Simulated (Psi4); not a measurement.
# H2SO4 (sulfuric acid): r2SCAN/def2-SVP

What is the energy change on altering one bond length of H2SO4 (sulfuric acid) at r2SCAN/def2-SVP? 

The calculation is run with Psi4 1.11.

7 further runs of the same task are left out: 5 that didn't finish, 2 set aside as unsound or not needed.

**1. The structure to begin with**

The species is H2SO4 (7 atoms), meant as a singlet with charge 0. As SMILES, `O=S(=O)(O)O`. Geometry: relaxed at PBE0-D4/def2-TZVP. This is one conformer, not always the lowest.

Bond lengths: O1–S2 1.409 Å, S2–O3 1.426 Å, S2–O4 1.579 Å, S2–O5 1.580 Å, O4–H6 0.966 Å, O5–H7 0.966 Å. Angles: O1–S2–O3 123.8°, O1–S2–O4 106.4°, O1–S2–O5 106.5°, O3–S2–O4 108.0°, O3–S2–O5 107.9°, O4–S2–O5 102.2°, S2–O4–H6 108.8°, S2–O5–H7 108.8°.

**2. Energy and forces at r2SCAN/def2-SVP**

Contents of input.json:

```json
{
  "schema_name": "qcschema_input",
  "schema_version": 1,
  "molecule": {
    "schema_name": "qcschema_molecule",
    "schema_version": 2,
    "symbols": ["O", "S", "O", "O", "O", "H", "H"],
    "geometry": [0.71537472, -2.9897735, 1.61157734, -0.0475833, -0.88781223, 0.16646597, -1.77864802, -1.03214951, -1.89299535, -1.08508074, 1.1350262, 2.10039279, 2.45002992, 0.41279177, -0.82465758, -2.35473103, 2.14997921, 1.2681763, 2.10063846, 1.21195695, -2.42897837],
    "molecular_charge": 0,
    "molecular_multiplicity": 1,
    "fix_symmetry": "c1"
  },
  "driver": "gradient",
  "model": {
    "method": "r2scan",
    "basis": "def2-SVP"
  },
  "keywords": {
    "puream": true,
    "e_convergence": 1e-09,
    "d_convergence": 1e-08,
    "scf_type": "pk",
    "dft_radial_points": 99,
    "dft_spherical_points": 590,
    "scf_properties": ["LOWDIN_CHARGES", "QUADRUPOLE", "MULLIKEN_CHARGES"]
  }
}
```

Run with:

```sh
$ psi4 --qcschema input.json -n 1 --memory 2200MB
```

stdout, cut to the lines that bear on the results:

```text
[...]
  Running in c1 symmetry.
[...]
  Nuclear repulsion =  290.883803957897442
[...]
  Multiplicity = 1
[...]
  Nalpha       = 25
  Nbeta        = 25
[...]
    Number of basis functions: 84
[...]
   @RKS iter   1:  -699.27915982346292    8.35931e-01   1.26944e-02 DIIS/ADIIS
[...]
   @RKS iter  13:  -699.68859871250049    1.02318e-12   5.63310e-10 DIIS
[...]
    Orbital Energies [Eh]
    ---------------------
    Doubly Occupied:
       1A    -88.804266     2A    -19.036285     3A    -19.036169
       4A    -18.979757     5A    -18.972783     6A     -8.105644
       7A     -6.055804     8A     -6.055208     9A     -6.053317
      10A     -1.170636    11A     -1.043099    12A     -1.018802
      13A     -1.006081    14A     -0.668272    15A     -0.594690
      16A     -0.506753    17A     -0.476023    18A     -0.452153
      19A     -0.407887    20A     -0.386682    21A     -0.361609
      22A     -0.349244    23A     -0.311907    24A     -0.304979
      25A     -0.297827
[...]
  @RKS Final Energy:  -699.68859871250049
   => Energetics <=
    Nuclear Repulsion Energy =            290.8838039578974417
    One-Electron Energy =               -1541.2152397683335039
    Two-Electron Energy =                 611.4876348825192736
    DFT Exchange-Correlation Energy =     -60.8447977845838111
    Empirical Dispersion Energy =           0.0000000000000000
    VV10 Nonlocal Energy =                  0.0000000000000000
    Total Energy =                       -699.6885987125004931
[...]
 Multipole Moments:
 ------------------------------------------------------------------------------------
     Multipole            Electronic (a.u.)      Nuclear  (a.u.)        Total (a.u.)
 ------------------------------------------------------------------------------------
 L = 1.  Multiply by 2.5417464519 to convert [e a0] to [Debye]
 Dipole X            :         -0.0623863           -0.1575680           -0.2199543
 Dipole Y            :         -0.8964549            2.3189732            1.4225184
 Dipole Z            :          0.1512865           -0.7790709           -0.6277844
 Magnitude           :                                                    1.5703667
 L = 2.  Multiply by 1.3450342976 to convert [e a0^2] to [Debye ang]
 Quadrupole XX       :       -122.2689662           96.7982491          -25.4707171
 Quadrupole XY       :          3.9908842           -5.1773228           -1.1864387
[...]
  Mulliken Charges: (a.u.)
   Center  Symbol    Alpha    Beta     Spin     Total
       1     O     4.20317  4.20317  0.00000 -0.40635
       2     S     7.45690  7.45690  0.00000  1.08621
       3     O     4.23015  4.23015  0.00000 -0.46031
       4     O     4.16349  4.16349  0.00000 -0.32698
       5     O     4.16378  4.16378  0.00000 -0.32757
       6     H     0.39129  0.39129  0.00000  0.21741
       7     H     0.39121  0.39121  0.00000  0.21759
   Total alpha = 25.00000, Total beta = 25.00000, Total charge =  0.00000
  Lowdin Charges: (a.u.)
[...]
  -Total Gradient:
     Atom            X                  Y                   Z
    ------   -----------------  -----------------  -----------------
       1       -0.013264603989     0.032141025143    -0.024033910903
       2        0.000027679279    -0.000328834030     0.000161296824
       3        0.026705547019     0.000394697707     0.032202231432
       4        0.005590234059    -0.016179596947    -0.019610728594
       5       -0.023498975825    -0.010297740651     0.004408882455
       6        0.003759095814    -0.003474950418     0.001965684782
       7        0.000460976189    -0.002709994436     0.004731189222
[...]
```

The result, in JSON:

```text
{
 "driver": "gradient",
 "model": {
  "method": "r2scan",
  "basis": "def2-SVP"
 },
 "success": true,
 "return_result": [-0.013264603989225993, 0.03214102514291994, -0.024033910903286493, 2.767927885183319e-05, -0.000328834030445771, 0.00016129682359527706, 0.02670554701851363, 0.0003946977069920563, 0.0322022314317198, 0.005590234058541033, -0.016179596947393998, -0.01961072859390023, -0.02349897582450694, -0.01029774065146214, 0.0044088824546106575, 0.003759095813797464, -0.003474950418078049, 0.001965684781824878, 0.0004609761890855546, -0.002709994436460944, 0.004731189222182297],
 "properties": {
  "calcinfo_nbasis": 84,
  "calcinfo_nmo": 84,
  "calcinfo_nalpha": 25,
  "calcinfo_nbeta": 25,
  "calcinfo_natom": 7,
  "nuclear_repulsion_energy": 290.88380395789744,
  "return_energy": -699.6885987125005,
  "return_gradient": [-0.013264603989225993, 0.03214102514291994, -0.024033910903286493, 2.767927885183319e-05, -0.000328834030445771, 0.00016129682359527706, 0.02670554701851363, 0.0003946977069920563, 0.0322022314317198, 0.005590234058541033, -0.016179596947393998, -0.01961072859390023, -0.02349897582450694, -0.01029774065146214, 0.0044088824546106575, 0.003759095813797464, -0.003474950418078049, 0.001965684781824878, 0.0004609761890855546, -0.002709994436460944, 0.004731189222182297],
  "scf_one_electron_energy": -1541.2152397683335,
  "scf_two_electron_energy": 611.4876348825193,
  "scf_xc_energy": -60.84479778458381,
  "scf_dipole_moment": [-0.21995425490091103, 1.4225183644667854, -0.6277843938352099],
  "scf_total_energy": -699.6885987125005,
  "scf_total_gradient": [-0.013264603989225993, 0.03214102514291994, -0.024033910903286493, 2.767927885183319e-05, -0.000328834030445771, 0.00016129682359527706, 0.02670554701851363, 0.0003946977069920563, 0.0322022314317198, 0.005590234058541033, -0.016179596947393998, -0.01961072859390023, -0.02349897582450694, -0.01029774065146214, 0.0044088824546106575, 0.003759095813797464, -0.003474950418078049, 0.001965684781824878, 0.0004609761890855546, -0.002709994436460944, 0.004731189222182297],
  "scf_iterations": 13
 }
}
```

Wall time 43 s (1 thread of AMD EPYC 7R43 (Zen 3), shared host); peak memory 1.3 GiB.

**3. The distorted shape**

Contents of calc.inp:

```
memory 2.2 GB

molecule mol {
  O      1.111397    -1.521016     1.724672
  S      0.707657    -0.408706     0.959952
  O     -0.941220    -0.546190    -1.001730
  O      0.158637     0.661734     1.983342
  O      2.029337     0.279544     0.435472
  H     -0.513233     1.198824     1.542952
  H      1.844447     0.702444    -0.413498
  symmetry c1
}

set {
  basis def2-SVP
  reference rks
  puream true
  e_convergence 1e-09
  d_convergence 1e-08
  scf_type pk
  dft_radial_points 99
  dft_spherical_points 590
}

energy_value, wavefunction = gradient("r2scan", return_wfn=True)
oeprop(wavefunction, "MULLIKEN_CHARGES", "LOWDIN_CHARGES", "WIBERG_LOWDIN_INDICES", title="R2SCAN")
```

Run with:

```sh
$ psi4 -i calc.inp -o calc.out -n 1
```

calc.out, cut to the lines that bear on the results:

```text
[...]
  Running in c1 symmetry.
[...]
  Nuclear repulsion =  257.002557743131661
[...]
  Multiplicity = 1
[...]
  Nalpha       = 25
  Nbeta        = 25
[...]
    Number of basis functions: 84
[...]
   @RKS iter   1:  -698.82056933607646    5.37626e-01   1.42476e-02 ADIIS/DIIS
[...]
   @RKS iter  16:  -699.47598089109601   -1.19371e-11   2.45067e-09 DIIS
[...]
  @RKS Final Energy:  -699.47598089109601
   => Energetics <=
    Nuclear Repulsion Energy =            257.0025577431316606
    One-Electron Energy =               -1473.7386603065174313
    Two-Electron Energy =                 577.8271462860639076
    DFT Exchange-Correlation Energy =     -60.5670246137740591
    Empirical Dispersion Energy =           0.0000000000000000
    VV10 Nonlocal Energy =                  0.0000000000000000
    Total Energy =                       -699.4759808910960146
[...]
 Multipole Moments:
 ------------------------------------------------------------------------------------
     Multipole            Electronic (a.u.)      Nuclear  (a.u.)        Total (a.u.)
 ------------------------------------------------------------------------------------
 L = 1.  Multiply by 2.5417464519 to convert [e a0] to [Debye]
 Dipole X            :          0.3230336            0.0687017            0.3917353
 Dipole Y            :         -0.8327809            2.3378396            1.5050587
 Dipole Z            :          0.6016292           -0.5098760            0.0917532
 Magnitude           :                                                    1.5579079
[...]
  -Total Gradient:
     Atom            X                  Y                   Z
    ------   -----------------  -----------------  -----------------
       1       -0.017127262203     0.047381215314    -0.032496391817
       2        0.061937275918     0.000058647282     0.074950874791
       3       -0.036665331836    -0.008438093766    -0.042206161164
       4        0.006849623114    -0.018513506772    -0.019922139296
       5       -0.024478936328    -0.012183213244     0.006031267078
       6        0.008037249143    -0.005105216981     0.004225915532
       7        0.001569562603    -0.003645766061     0.009676393106
[...]
```

Wall time 47 s (1 thread of AMD EPYC 7R43 (Zen 3), shared host); peak memory 1.2 GiB.

**4. Outcome**

At r2SCAN/def2-SVP:

| quantity | value |
| --- | --- |
| first shape: total energy | -699.68860 Eh |
| first shape: dipole moment | 3.99 D |
| first shape: HOMO energy | -8.10 eV |
| first shape: LUMO energy | 0.22 eV |
| first shape: HOMO–LUMO gap | 8.33 eV |
| first shape: largest force on an atom | 2.174 eV/Å |
| distorted shape: total energy | -699.47598 Eh |
| distorted shape: dipole moment | 3.96 D |
| distorted shape: HOMO energy | -5.73 eV |
| distorted shape: LUMO energy | -5.36 eV |
| distorted shape: HOMO–LUMO gap | 0.36 eV |
| distorted shape: largest force on an atom | 5.000 eV/Å |
| energy change with the S2–O3 bond stretched from 1.426 to 2.566 Å | 5.786 eV |

One bond (distorted shape) is far stretched, which a spin-restricted single reference describes badly; a broken-symmetry solution may lie lower. With the S2–O3 bond stretched from 1.426 to 2.566 Å the energy rises by 5.79 eV (558 kJ/mol). The first shape isn't relaxed at this level, so the change isn't measured from a minimum. A restricted reference can't describe the breaking bond well at this length. The largest force (first shape) is 2.17 eV/Å: the shape isn't a stationary point for this species at this level. Mulliken charges (first shape) run from -0.46 on O3 to +1.09 on S2; they depend strongly on the basis. Mulliken charges (distorted shape) run from -0.38 on O1 to +0.92 on S2.
